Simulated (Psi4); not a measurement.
# quartet CN at 6 levels

We compute a comparison of 6 runs (UHF/cc-pVTZ, U-revPBE/cc-pVTZ, U-wB97M-V/cc-pVTZ, UBHLYP/cc-pVTZ, UCCSD/cc-pVTZ, UCCSD(T)/cc-pVTZ) of quartet CN. 

The calculation is run with Psi4 1.11.

**1. Starting point**

The species is CN (2 atoms), meant as a quartet with charge 0. As SMILES of the parent species, `[C]#N`. The shape is that of a PBE0-D4/def2-TZVP optimisation. That shape belongs to the parent species and isn't relaxed for this state.

Bond lengths: C1–N2 1.160 Å.

**2. Energy and gradient at UHF/cc-pVTZ (run 1)**

job.dat

```
memory 1.6 GB

molecule {
  0 4
  C
  N 1 1.160129
  symmetry c1
}

set basis cc-pVTZ
set reference uhf
set puream true
set e_convergence 1e-09
set d_convergence 1e-08
set scf_type pk
set maxiter 200

E = gradient("hf")
```

The run is started by

```console
$ psi4 -n 1 job.dat job.out
```

job.out:

```text
[...]
  Running in c1 symmetry.
[...]
  Nuclear repulsion =   19.157734052109724
[...]
  Multiplicity = 4
[...]
  Nalpha       = 8
  Nbeta        = 5
[...]
    Number of basis functions: 60
[...]
   @UHF iter   1:   -91.99893914876347   -7.46021e-01   4.16286e-03 ADIIS/DIIS
[...]
   @UHF iter  17:   -92.05628792998492   -3.08376e-12   6.27681e-09 DIIS
[...]
   @S^2 Observed:                3.836681397E+00
[...]
  @UHF Final Energy:   -92.05628792998492
   => Energetics <=
    Nuclear Repulsion Energy =             19.1577340521097241
    One-Electron Energy =                -162.0182752845026357
    Two-Electron Energy =                  50.8042533024080001
    Total Energy =                        -92.0562879299849044
  UHF NO Occupations:
  HONO-2 :    6  A 1.0000000
  HONO-1 :    7  A 1.0000000
[...]
 Multipole Moments:
 ------------------------------------------------------------------------------------
     Multipole            Electronic (a.u.)      Nuclear  (a.u.)        Total (a.u.)
 ------------------------------------------------------------------------------------
 L = 1.  Multiply by 2.5417464519 to convert [e a0] to [Debye]
 Dipole X            :         -0.0000000            0.0000000           -0.0000000
 Dipole Y            :          0.0000000            0.0000000            0.0000000
 Dipole Z            :         -0.6786310           -0.0015550           -0.6801860
 Magnitude           :                                                    0.6801860
[...]
  -Total Gradient:
     Atom            X                  Y                   Z
    ------   -----------------  -----------------  -----------------
       1        0.000000000000    -0.000000000000     0.280055593410
       2       -0.000000000000     0.000000000000    -0.280055593410
[...]
```

Run time: 3.6 s. Hardware: 1 thread of Intel Xeon Platinum 8375C at 2.90GHz (Ice Lake), shared host; peak memory 0.24 GiB.

**3. Energy and gradient at U-revPBE/cc-pVTZ (run 2)**

cn.py

```python
import psi4

psi4.set_memory('1600 MB')
psi4.set_num_threads(1)
psi4.core.set_output_file('run.log', False)

molecule = psi4.geometry("""
0 4
C
N 1 1.160129
units angstrom
symmetry c1
no_reorient
no_com
""")

options = {'basis': 'cc-pVTZ', 'reference': 'uks', 'puream': True, 'e_convergence': 1e-09, 'd_convergence': 1e-08, 'scf_type': 'pk', 'dft_radial_points': 99, 'dft_spherical_points': 590, 'maxiter': 200}
psi4.set_options(options)

energy_value, wavefunction = psi4.gradient('revpbe', return_wfn=True)
psi4.oeprop(wavefunction, 'QUADRUPOLE', 'MAYER_INDICES', 'WIBERG_LOWDIN_INDICES')
print('gradient / Eh bohr^-1')
print(energy_value.np.round(6))
print(f'energy = {wavefunction.energy():.10f} Eh')
for k, v in sorted(psi4.core.scalar_variables().items()):
    print(f'{k:45s} {v:18.10f}')
```

The run is started by

```console
$ python cn.py
```

run.log:

```text
[...]
  Running in c1 symmetry.
[...]
  Nuclear repulsion =   19.157734052109724
[...]
  Multiplicity = 4
[...]
  Nalpha       = 8
  Nbeta        = 5
[...]
    Number of basis functions: 60
[...]
   @UKS iter   1:   -92.36580896146235   -9.11309e-02   8.36945e-03 ADIIS/DIIS
[...]
   @UKS iter  12:   -92.48839246576188   -9.16600e-12   7.74839e-09 DIIS
[...]
   @S^2 Observed:                3.756378708E+00
[...]
  @UKS Final Energy:   -92.48839246576188
   => Energetics <=
    Nuclear Repulsion Energy =             19.1577340521097241
    One-Electron Energy =                -162.0879864614307451
    Two-Electron Energy =                  62.6763196766890403
    DFT Exchange-Correlation Energy =     -12.2344597331299081
    Empirical Dispersion Energy =           0.0000000000000000
    VV10 Nonlocal Energy =                  0.0000000000000000
    Total Energy =                        -92.4883924657618763
[...]
  -Total Gradient:
     Atom            X                  Y                   Z
    ------   -----------------  -----------------  -----------------
       1       -0.000000000000     0.000000000000     0.334716363663
       2        0.000000000000    -0.000000000000    -0.334715809292
[...]
```

Standard output:

```text
gradient / Eh bohr^-1
[[-0.        0.        0.334716]
 [ 0.       -0.       -0.334716]]
energy = -92.4883924658 Eh
CURRENT ENERGY                                    -92.4883924658
CURRENT REFERENCE ENERGY                          -92.4883924658
DD SOLVATION ENERGY                                 0.0000000000
DFT FUNCTIONAL TOTAL ENERGY                       -92.4883924658
DFT TOTAL ENERGY                                  -92.4883924658
DFT VV10 ENERGY                                     0.0000000000
DFT XC ENERGY                                     -12.2344597331
GRID ELECTRONS ALPHA                                8.0000000069
GRID ELECTRONS BETA                                 5.0000000071
GRID ELECTRONS TOTAL                               13.0000000140
NUCLEAR REPULSION ENERGY                           19.1577340521
ONE-ELECTRON ENERGY                              -162.0879864614
PCM POLARIZATION ENERGY                             0.0000000000
PE ENERGY                                           0.0000000000
SCF ITERATION ENERGY                              -92.4883924658
SCF ITERATIONS                                     12.0000000000
SCF TOTAL ENERGY                                  -92.4883924658
TWO-ELECTRON ENERGY                                62.6763196767
XC GRID RADIAL POINTS                              99.0000000000
XC GRID SPHERICAL POINTS                          590.0000000000
XC GRID TOTAL POINTS                           111444.0000000000
```

It took 8.4 s on 1 thread of Intel Xeon Platinum 8375C at 2.90GHz (Ice Lake), shared host; peak memory 0.44 GiB.

Runs 3 to 5 aren't shown in full; the table further down has their settings and results.

**4. The energy at UCCSD(T)/cc-pVTZ (run 6)**

job.dat

```
memory 1.6 GB

molecule molecule1 {
  0 4
  C      0.495600    -0.160400     0.255200
  N     -0.495600     0.160400    -0.255200
  symmetry c1
  no_reorient
  no_com
}

set basis cc-pVTZ
set reference uhf
set puream true
set e_convergence 1e-09
set d_convergence 1e-08
set scf_type pk
set num_frozen_docc 2
set maxiter 200

energy('ccsd(t)')
print_variables()
```

The run is started by

```console
$ psi4 -n 1 job.dat job.out
```

job.out:

```text
[...]
  Running in c1 symmetry.
[...]
  Nuclear repulsion =   19.157741572308012
[...]
  Multiplicity = 4
[...]
  Nalpha       = 8
  Nbeta        = 5
[...]
    Number of basis functions: 60
[...]
   @UHF iter   1:   -92.00701664524827   -7.54098e-01   4.21309e-03 DIIS/ADIIS
[...]
   @UHF iter  16:   -92.05628768897441   -2.11884e-11   9.25168e-09 DIIS
[...]
   @S^2 Observed:                3.836681078E+00
[...]
  @UHF Final Energy:   -92.05628768897441
   => Energetics <=
    Nuclear Repulsion Energy =             19.1577415723080122
    One-Electron Energy =                -162.0182885804585453
    Two-Electron Energy =                  50.8042593191761256
    Total Energy =                        -92.0562876889744217
  UHF NO Occupations:
  HONO-2 :    6  A 1.0000000
  HONO-1 :    7  A 1.0000000
[...]
 Multipole Moments:
 ------------------------------------------------------------------------------------
     Multipole            Electronic (a.u.)      Nuclear  (a.u.)        Total (a.u.)
 ------------------------------------------------------------------------------------
 L = 1.  Multiply by 2.5417464519 to convert [e a0] to [Debye]
 Dipole X            :          1.5176907           -0.9365483            0.5811425
 Dipole Y            :         -0.4911977            0.3031121           -0.1880857
 Dipole Z            :          0.7815066           -0.4822581            0.2992485
 Magnitude           :                                                    0.6801856
[...]
      * MP2 total energy                      =  -92.280567825135037
[...]
      * CCSD total energy                     =  -92.312599368839543
[...]
      * CCSD(T) total energy                     =  -92.326194636024411
[...]
```

Run time: 13 s. Hardware: 1 thread of Intel Xeon Platinum 8375C at 2.90GHz (Ice Lake), shared host; peak memory 0.38 GiB.

**5. All runs side by side**

| run | level | task | frozen core orbitals | energy (Eh) | dipole moment (D) | HOMO energy (eV) | LUMO energy (eV) | wall time |
| --- | --- | --- | --- | --- | --- | --- | --- | --- |
| 1 | UHF/cc-pVTZ | gradient | 0 | -92.056288 | 1.73 | -8.67 | -0.02 | 3.6 s |
| 2 | U-revPBE/cc-pVTZ | gradient | 0 | -92.488392 | 0.86 | -2.83 | – | 8.4 s |
| 3 | U-wB97M-V/cc-pVTZ | energy | 0 | -92.473783 | 1.15 | -6.43 | -4.01 | 26 s |
| 4 | UBHLYP/cc-pVTZ | energy | 0 | -92.464698 | 1.35 | -5.84 | -4.73 | 7.5 s |
| 5 | UCCSD/cc-pVTZ | energy | 2 | -92.312599 | – | -8.67 | -0.02 | 12 s |
| 6 | UCCSD(T)/cc-pVTZ | energy | 2 | -92.326195 | – | -8.67 | -0.02 | 13 s |

**6. Summary of results**

```
                                                         quantity         value
                                              run 6: total energy  -92.32619 Eh
run 6: HOMO energy (Hartree–Fock orbitals) (highest over α and β)      -8.67 eV
 run 6: LUMO energy (Hartree–Fock orbitals) (lowest over α and β)      -0.02 eV
               run 6: correlation energy (2 core orbitals frozen)    -269.9 mEh
                                            run 6: (T) correction    -13.60 mEh
                         run 6: ⟨S²⟩ of the reference determinant         3.837
                                             run 6: T1 diagnostic         0.066
```

Below the UHF energy at the same shape and in the same basis (cc-pVTZ): UCCSD -256.3 mEh; UCCSD(T) -269.9 mEh. Among the runs that give it from their own density at one geometry, the dipole moment runs from 0.86 D (U-revPBE/cc-pVTZ) to 1.73 D (UHF/cc-pVTZ). Totals of different functionals can't be ranked against each other. In runs 5, 6 the T1 diagnostic is large, so a single reference may not serve. All runs together took 70 s, the longest 26 s.
